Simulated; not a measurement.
Relaxation of [ethanol]+ (intended: bonds 1 C–C, 5 C–H, 1 C–O, 1 H–O; positions of C2 and O3 exchanged). Method: r2SCAN0/def2-TZVP, unrestricted.

Input:
```yaml
crystal:
  periodic: [false, false, false]
  atoms:
    - { symbol: C, position_ang: [-0.8693, 0.2268, 0.2046] }
    - { symbol: C, position_ang: [1.5555, 0.3585, -0.0785] }
    - { symbol: O, position_ang: [0.3909, -0.3548, -0.4272] }
    - { symbol: H, position_ang: [-1.7419, -0.3246, -0.1335] }
    - { symbol: H, position_ang: [-0.9801, 1.2707, -0.0767] }
    - { symbol: H, position_ang: [-0.8165, 0.1621, 1.2906] }
    - { symbol: H, position_ang: [0.4936, -1.4138, -0.1456] }
    - { symbol: H, position_ang: [0.3339, -0.2917, -1.5161] }
    - { symbol: H, position_ang: [1.6338, 0.3667, 0.8823] }
basis:
  gaussian: { orbitals: def2-TZVP }
hamiltonian:
  xc: r2scan0
total_charge: 1
magnetization:
  spin_polarized: true
  initial_magnetization: 1
relax:
  f_tol: 0.004
  max_steps: 150
  escape_saddle: false
```

Output:

```
[...]
the calculation of the forces begins
reference -4203.93332755 eV, -154.4917002589 hartree; 13, 12 occupied and 116, 117 virtual orbitals, 775 factors
relax step  19: F+E_penalty+E_count = -4203.93331752 eV  Δ(F+E_penalty+E_count) = -1.211e-2 eV  max|allowed force component| = 1.465e-1 eV/Å  Δτ_max = 0.0987 Å  (119 SCF iters, accepted)
these checks for a lower state are left out or cut short: starts, cluster_reference, orbital_swaps, neighbouring_geometries, increment
integrals: 0.04 GiB planned
775 factors; their error is unknown
mean field: 0.51 GiB planned
mean field evaluation 384: about -4203.9381 eV, gradient 3.1e-7 eV
mean field -4203.93810352 eV, -154.4918757726 hartree, gradient 1.8e-8 eV, S^2 0.757130; 0 other end points of the search recorded, 0 dependent functions left out
the calculation of the forces begins
reference -4203.93811355 eV, -154.4918761412 hartree; 13, 12 occupied and 116, 117 virtual orbitals, 775 factors
relax step  20: F+E_penalty+E_count = -4203.93810352 eV  Δ(F+E_penalty+E_count) = -4.786e-3 eV  max|allowed force component| = 9.312e-2 eV/Å  Δτ_max = 0.0996 Å  (126 SCF iters, accepted)
these checks for a lower state are left out or cut short: starts, cluster_reference, orbital_swaps, neighbouring_geometries, increment
integrals: 0.04 GiB planned
775 factors; their error is unknown
mean field: 0.51 GiB planned
mean field -4203.93774315 eV, -154.4918625292 hartree, gradient 4.0e-8 eV, S^2 0.757207; 0 other end points of the search recorded, 0 dependent functions left out
the calculation of the forces begins
reference -4203.93775321 eV, -154.4918628990 hartree; 13, 12 occupied and 116, 117 virtual orbitals, 775 factors
relax step  21: F+E_penalty+E_count = -4203.93774315 eV  Δ(F+E_penalty+E_count) = +3.604e-4 eV  max|allowed force component| = 2.371e-1 eV/Å  Δτ_max = 0.0989 Å  (115 SCF iters, rejected (line search))
these checks for a lower state are left out or cut short: starts, cluster_reference, orbital_swaps, neighbouring_geometries, increment
integrals: 0.04 GiB planned
775 factors; their error is unknown
mean field: 0.51 GiB planned
mean field evaluation 416: about -4203.9404 eV, gradient 2.9e-5 eV
mean field -4203.94043157 eV, -154.4919613269 hartree, gradient 5.2e-8 eV, S^2 0.757188; 0 other end points of the search recorded, 0 dependent functions left out
the calculation of the forces begins
reference -4203.94044160 eV, -154.4919616956 hartree; 13, 12 occupied and 116, 117 virtual orbitals, 775 factors
relax step  22: F+E_penalty+E_count = -4203.94043157 eV  Δ(F+E_penalty+E_count) = -2.328e-3 eV  max|allowed force component| = 1.069e-1 eV/Å  Δτ_max = 0.0494 Å  (126 SCF iters, accepted)
these checks for a lower state are left out or cut short: starts, cluster_reference, orbital_swaps, neighbouring_geometries, increment
integrals: 0.04 GiB planned
775 factors; their error is unknown
mean field: 0.51 GiB planned
mean field -4203.94141312 eV, -154.4919973983 hartree, gradient 4.5e-6 eV, S^2 0.757176; 0 other end points of the search recorded, 0 dependent functions left out
the calculation of the forces begins
reference -4203.94142313 eV, -154.4919977661 hartree; 13, 12 occupied and 116, 117 virtual orbitals, 775 factors
relax step  23: F+E_penalty+E_count = -4203.94141312 eV  Δ(F+E_penalty+E_count) = -9.816e-4 eV  max|allowed force component| = 8.685e-2 eV/Å  Δτ_max = 0.0749 Å  (76 SCF iters, accepted)
these checks for a lower state are left out or cut short: starts, cluster_reference, orbital_swaps, neighbouring_geometries, increment
integrals: 0.04 GiB planned
775 factors; their error is unknown
mean field: 0.51 GiB planned
mean field evaluation 448: about -4203.9426 eV, gradient 6.8e-5 eV
mean field -4203.94256096 eV, -154.4920395807 hartree, gradient 4.9e-8 eV, S^2 0.757151; 0 other end points of the search recorded, 0 dependent functions left out
the calculation of the forces begins
reference -4203.94257098 eV, -154.4920399489 hartree; 13, 12 occupied and 116, 117 virtual orbitals, 775 factors
relax step  24: F+E_penalty+E_count = -4203.94256096 eV  Δ(F+E_penalty+E_count) = -1.148e-3 eV  max|allowed force component| = 3.756e-2 eV/Å  Δτ_max = 0.0244 Å  (127 SCF iters, accepted)
these checks for a lower state are left out or cut short: starts, cluster_reference, orbital_swaps, neighbouring_geometries, increment
integrals: 0.04 GiB planned
775 factors; their error is unknown
mean field: 0.51 GiB planned
mean field evaluation 480: about -4203.9429 eV, gradient 5.5e-6 eV
mean field -4203.94289127 eV, -154.4920517192 hartree, gradient 2.2e-8 eV, S^2 0.757158; 0 other end points of the search recorded, 0 dependent functions left out
the calculation of the forces begins
reference -4203.94290129 eV, -154.4920520875 hartree; 13, 12 occupied and 116, 117 virtual orbitals, 775 factors
relax step  25: F+E_penalty+E_count = -4203.94289127 eV  Δ(F+E_penalty+E_count) = -3.303e-4 eV  max|allowed force component| = 1.423e-2 eV/Å  Δτ_max = 0.0187 Å  (133 SCF iters, accepted)
these checks for a lower state are left out or cut short: starts, cluster_reference, orbital_swaps, neighbouring_geometries, increment
integrals: 0.04 GiB planned
775 factors; their error is unknown
mean field: 0.51 GiB planned
mean field -4203.94295186 eV, -154.4920539458 hartree, gradient 2.7e-8 eV, S^2 0.757150; 0 other end points of the search recorded, 0 dependent functions left out
the calculation of the forces begins
reference -4203.94296188 eV, -154.4920543141 hartree; 13, 12 occupied and 116, 117 virtual orbitals, 775 factors
relax step  26: F+E_penalty+E_count = -4203.94295186 eV  Δ(F+E_penalty+E_count) = -6.059e-5 eV  max|allowed force component| = 4.893e-3 eV/Å  Δτ_max = 0.0103 Å  (132 SCF iters, accepted)
these checks for a lower state are left out or cut short: starts, cluster_reference, orbital_swaps, neighbouring_geometries, increment
integrals: 0.04 GiB planned
775 factors; their error is unknown
mean field: 0.51 GiB planned
mean field evaluation 512: about -4203.9430 eV, gradient 3.2e-4 eV
mean field -4203.94297291 eV, -154.4920547196 hartree, gradient 2.7e-8 eV, S^2 0.757151; 0 other end points of the search recorded, 0 dependent functions left out
the calculation of the forces begins
reference -4203.94298293 eV, -154.4920550879 hartree; 13, 12 occupied and 116, 117 virtual orbitals, 775 factors
relax step  27: F+E_penalty+E_count = -4203.94297291 eV  Δ(F+E_penalty+E_count) = -2.106e-5 eV  max|allowed force component| = 1.019e-2 eV/Å  Δτ_max = 0.0147 Å  (132 SCF iters, accepted)
these checks for a lower state are left out or cut short: starts, cluster_reference, orbital_swaps, neighbouring_geometries, increment
integrals: 0.04 GiB planned
775 factors; their error is unknown
mean field: 0.51 GiB planned
mean field evaluation 544: about -4203.9430 eV, gradient 8.1e-6 eV
mean field -4203.94297995 eV, -154.4920549784 hartree, gradient 3.9e-8 eV, S^2 0.757150; 0 other end points of the search recorded, 0 dependent functions left out
the calculation of the forces begins
reference -4203.94298998 eV, -154.4920553467 hartree; 13, 12 occupied and 116, 117 virtual orbitals, 775 factors
relax step  28: F+E_penalty+E_count = -4203.94297995 eV  Δ(F+E_penalty+E_count) = -7.043e-6 eV  max|allowed force component| = 2.251e-3 eV/Å  Δτ_max = 0.0009 Å  (137 SCF iters, accepted)
integrals: 0.04 GiB planned
775 factors; their error is unknown
mean field: 0.51 GiB planned
mean field evaluation 576: about -4203.9413 eV, gradient 3.2e-1 eV
mean field evaluation 608: about -4203.7271 eV, gradient 1.6e0 eV
mean field -4203.94297995 eV, -154.4920549784 hartree, gradient 3.8e-8 eV, S^2 0.757150; 5 other end points of the search recorded, 0 dependent functions left out
the calculation of the forces begins
reference -4203.94298998 eV, -154.4920553467 hartree; 13, 12 occupied and 116, 117 virtual orbitals, 775 factors
Total energy: -4203.94298998 eV, -154.4920553467 hartree
Atom 0 at    -1.292001     0.024179     0.170388 Å, force    -0.001577     0.001146     0.000278 eV/Å
Atom 1 at     2.161450     0.642121    -0.164739 Å, force     0.001512    -0.000285     0.000219 eV/Å
Atom 2 at    -0.045135    -0.738642     0.119873 Å, force     0.000584    -0.002251     0.001381 eV/Å
Atom 3 at    -1.552380     0.364941    -0.824331 Å, force     0.000226    -0.000139    -0.000020 eV/Å
Atom 4 at    -1.102285     0.852586     0.839210 Å, force    -0.000342     0.000322     0.000056 eV/Å
Atom 5 at    -2.047155    -0.630266     0.584414 Å, force     0.000571    -0.000019    -0.000348 eV/Å
Atom 6 at    -0.104180    -1.527331    -0.430541 Å, force    -0.000106     0.000293    -0.000415 eV/Å
Atom 7 at     0.865181    -0.162078    -0.048349 Å, force     0.000543     0.001080    -0.001148 eV/Å
Atom 8 at     3.116405     1.174391    -0.246027 Å, force    -0.001410    -0.000147    -0.000002 eV/Å
Dipole moment:     0.406932     0.046637    -0.252991 e Å
```

Vibrations at the relaxed geometry, end of the output:

```
Atom 0 at    -1.292001     0.024179     0.170388 Å, force    -0.001640     0.001309     0.000358 eV/Å
Atom 1 at     2.161450     0.642121    -0.164739 Å, force     0.001415    -0.000073     0.000184 eV/Å
Atom 2 at    -0.045135    -0.738642     0.119873 Å, force     0.000573    -0.002477     0.001201 eV/Å
Atom 3 at    -1.552380     0.364941    -0.824331 Å, force     0.000228    -0.000108     0.000053 eV/Å
Atom 4 at    -1.102285     0.852586     0.839210 Å, force    -0.000308     0.000247    -0.000065 eV/Å
Atom 5 at    -2.047155    -0.630266     0.584414 Å, force     0.000566     0.000032    -0.000340 eV/Å
Atom 6 at    -0.104180    -1.527331    -0.430540 Å, force    -0.000152     0.000241    -0.000294 eV/Å
Atom 7 at     0.865181    -0.162078    -0.048349 Å, force     0.000797     0.001057    -0.001178 eV/Å
Atom 8 at     3.116405     1.174391    -0.246027 Å, force    -0.001479    -0.000227     0.000081 eV/Å
Dipole moment:     0.406947     0.046631    -0.253006 e Å
Vibrations: 115.74 141.94 236.54 377.71 447.68 525.82 962.78 1016.35 1187.24 1222.22 1317.88 1478.75 1512.30 1519.93 1614.97 1811.44 3127.21 3135.38 3249.03 3260.23 3832.24 cm⁻¹, zero-point energy 1.989535 eV
```

Outcome: it ends as a unit of CH5O + CH held by a long C2···H8 bond of 1.53 Å (total charge +1); minimum. Which piece holds the charge and spin is not read from the run. Another start of this set ends 81.4 kcal/mol lower at this level (the intended structure, bonds 1 C–C, 5 C–H, 1 C–O, 1 H–O; C1). <S²> = 0.76. Bonds are judged by distance (1.2 times the sum of covalent radii, 1.32 for bridging hydrogen, 1.5 where pieces are held stiffly; atoms across a flat four-ring of two O, N, S or halogen bridges, and doubly bridged s-block atoms, are not joined). Atom labels in these lines count from 1, the log counts from 0.
